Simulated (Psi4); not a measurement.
# C2H4N+ (SMILES CC#[NH+]) at PBE/6-311++G(3df,3pd) (density fitting, sweep point 9)

What is the vertical ionisation energy of C2H4N+ at PBE/6-311++G(3df,3pd) (density fitting, sweep point 9)? 

The calculation is run with Psi4 1.11.

## (1) Starting point

C2H4N+ has 7 atoms, charge +1, and is taken as a singlet. As SMILES, `CC#[NH+]`. The coordinates come from a GFN2-xTB relaxation.

Bond lengths: C1–C2 1.386 Å, C2–N3 1.148 Å, C1–H4 1.095 Å, C1–H5 1.095 Å, C1–H6 1.095 Å, N3–H7 1.002 Å. Angles: C1–C2–N3 179.8°, C2–C1–H4 110.0°, C2–C1–H5 110.2°, C2–C1–H6 110.2°, C2–N3–H7 179.6°, H4–C1–H5 108.8°, H4–C1–H6 108.8°, H5–C1–H6 108.8°.

## (2) The energy at PBE/6-311++G(3df,3pd) (density fitting, sweep point 9)

Contents of job.inp:

```
memory 1.6 GB

molecule {
  1 1
  C     -0.685640     0.519420    -0.277750
  C      0.367920    -0.273690     0.149730
  N      1.239250    -0.933880     0.500800
  H     -1.494910    -0.109310    -0.664790
  H     -0.352000     1.194970    -1.072680
  H     -1.070300     1.117170     0.555560
  H      1.995680    -1.514690     0.809120
  units angstrom
  symmetry c1
}

set {
  basis 6-311++G(3df,3pd)
  puream true
  scf_type df
  dft_radial_points 99
  dft_spherical_points 590
}

energy('pbe')
```

Launch:

```bash
$ psi4 -i job.inp -o job.out -n 1
```

job.out:

```text
[...]
  Running in c1 symmetry.
[...]
  Nuclear repulsion =   66.184252515091089
[...]
  Multiplicity = 1
[...]
  Nalpha       = 11
  Nbeta        = 11
[...]
    Number of basis functions: 189
[...]
   @DF-RKS iter   1:  -132.61184078066418    7.36893e-02   4.60937e-03 ADIIS/DIIS
[...]
   @DF-RKS iter   9:  -132.93898545868308   -2.91292e-08   7.79062e-08 DIIS
[...]
    Orbital Energies [Eh]
    ---------------------
    Doubly Occupied:
       1A    -14.299531     2A    -10.246608     3A    -10.145727
       4A     -1.150484     5A     -0.964267     6A     -0.851973
       7A     -0.695617     8A     -0.661199     9A     -0.661143
      10A     -0.579455    11A     -0.579435
[...]
  @DF-RKS Final Energy:  -132.93898545868308
   => Energetics <=
    Nuclear Repulsion Energy =             66.1842525150910888
    One-Electron Energy =                -303.1438219838831856
    Two-Electron Energy =                 122.7952678999934761
    DFT Exchange-Correlation Energy =     -18.7746838898844430
    Empirical Dispersion Energy =           0.0000000000000000
    VV10 Nonlocal Energy =                  0.0000000000000000
    Total Energy =                       -132.9389854586830779
[...]
 Multipole Moments:
 ------------------------------------------------------------------------------------
     Multipole            Electronic (a.u.)      Nuclear  (a.u.)        Total (a.u.)
 ------------------------------------------------------------------------------------
 L = 1.  Multiply by 2.5417464519 to convert [e a0] to [Debye]
 Dipole X            :          2.1183970           -1.9917418            0.1266552
 Dipole Y            :         -1.5916561            1.4888568           -0.1027993
 Dipole Z            :          0.8583925           -0.8056220            0.0527704
 Magnitude           :                                                    0.1714467
[...]
```

Wall time 16 s (1 thread of AMD EPYC 9R45 (Zen 5), shared host); peak memory 1.2 GiB.

## (3) Doublet [C2H4N]2+, same level

Changes to job.inp since step 2:

```diff
@@ -3,3 +3,3 @@
 molecule {
-  1 1
+  2 2
   C     -0.685640     0.519420    -0.277750
@@ -15,10 +15,10 @@
 
-set {
-  basis 6-311++G(3df,3pd)
-  puream true
-  scf_type df
-  dft_radial_points 99
-  dft_spherical_points 590
-}
+set basis 6-311++G(3df,3pd)
+set reference uks
+set puream true
+set scf_type df
+set dft_radial_points 99
+set dft_spherical_points 590
+set maxiter 150
 
-energy('pbe')
+result, w = energy("pbe", return_wfn=True)
```

Launch:

```bash
$ psi4 job.inp job.out -n 1
```

job.out:

```text
[...]
  Running in c1 symmetry.
[...]
  Nuclear repulsion =   66.184252515091089
[...]
  Multiplicity = 2
[...]
  Nalpha       = 11
  Nbeta        = 10
[...]
    Number of basis functions: 189
[...]
   @DF-UKS iter   1:  -131.99918350202230    6.86347e-01   3.63443e-03 DIIS/ADIIS
[...]
   @DF-UKS iter  16:  -132.21738743758812   -3.27690e-07   3.51359e-07 DIIS
[...]
   @S^2 Observed:                7.564343334E-01
[...]
    Orbital Energies [Eh]
    ---------------------
    Alpha Occupied:
       1A    -14.648793     2A    -10.569372     3A    -10.466879
       4A     -1.484750     5A     -1.273654     6A     -1.153744
       7A     -1.002605     8A     -0.984336     9A     -0.959666
      10A     -0.913279    11A     -0.880593
    Alpha Virtual:
      12A     -0.605351    13A     -0.586175    14A     -0.430230
      15A     -0.389971    16A     -0.347402    17A     -0.335220
      18A     -0.332059    19A     -0.312764    20A     -0.296869
      21A     -0.294406    22A     -0.253330    23A     -0.250549
      24A     -0.248489    25A     -0.165366    26A     -0.161532
[...]
  @DF-UKS Final Energy:  -132.21738743758812
   => Energetics <=
    Nuclear Repulsion Energy =             66.1842525150910888
    One-Electron Energy =                -295.9840198724498919
    Two-Electron Energy =                 115.9923852664159654
    DFT Exchange-Correlation Energy =     -18.4100053466452636
    Empirical Dispersion Energy =           0.0000000000000000
    VV10 Nonlocal Energy =                  0.0000000000000000
    Total Energy =                       -132.2173874375881155
[...]
 Multipole Moments:
 ------------------------------------------------------------------------------------
     Multipole            Electronic (a.u.)      Nuclear  (a.u.)        Total (a.u.)
 ------------------------------------------------------------------------------------
 L = 1.  Multiply by 2.5417464519 to convert [e a0] to [Debye]
 Dipole X            :          1.6895847           -1.9917418           -0.3021571
 Dipole Y            :         -1.3827828            1.4888568            0.1060741
 Dipole Z            :          0.6798182           -0.8056220           -0.1258038
 Magnitude           :                                                    0.3440599
[...]
```

It took 43 s on 1 thread of AMD EPYC 9R45 (Zen 5), shared host; peak memory 1.2 GiB.

## (4) Summary of results

Level: PBE/6-311++G(3df,3pd) (density fitting, sweep point 9).

| quantity | value |
| --- | --- |
| singlet C2H4N+: total energy | -132.93899 Eh |
| singlet C2H4N+: HOMO energy | -15.77 eV |
| singlet C2H4N+: LUMO energy | -8.00 eV |
| singlet C2H4N+: HOMO–LUMO gap | 7.77 eV |
| doublet [C2H4N]2+: total energy | -132.21739 Eh |
| doublet [C2H4N]2+: HOMO energy (highest over α and β) | -23.68 eV |
| doublet [C2H4N]2+: LUMO energy (lowest over α and β) | -23.50 eV |
| doublet [C2H4N]2+: ⟨S²⟩ | 0.756 |
| vertical ionisation energy (to the doublet dication) | 19.636 eV |

The vertical ionisation energy comes to 19.64 eV (1895 kJ/mol). −ε(HOMO) before ionisation, 15.77 eV, is 3.87 eV below this ionisation energy.
